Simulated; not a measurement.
For hcp Mo (model structure), r²SCAN (PAW) gives:

| Item | Result |
|---|---|
| lattice constant a | 2.738 Å |
| c axis length | 4.922 Å |

**Question.** What does HSE06 (plane waves, PAW) give for the same quantities?

**Answer.** 
- lattice constant a: 2.710 Å (drops by 1.0 %)
- lattice parameter c: 4.963 Å (increases by 0.8 %)

Changes are worked out from the printed values.

Unless a cell is named, each level is at its own relaxed cell (r²SCAN 15.97, HSE06 15.79 Å³/atom).

Caveats: exact exchange on metals is sensitive to the k mesh and can open a false gap (HSE06). The program's density-functional and Hartree–Fock values are scalar-relativistic unless marked +SOC, with PAW data made under PBE.

A model structure was made by putting elements into a prototype or built by hand; it is no filed structure, need not be a known phase, and can be a saddle point held by its symmetry.
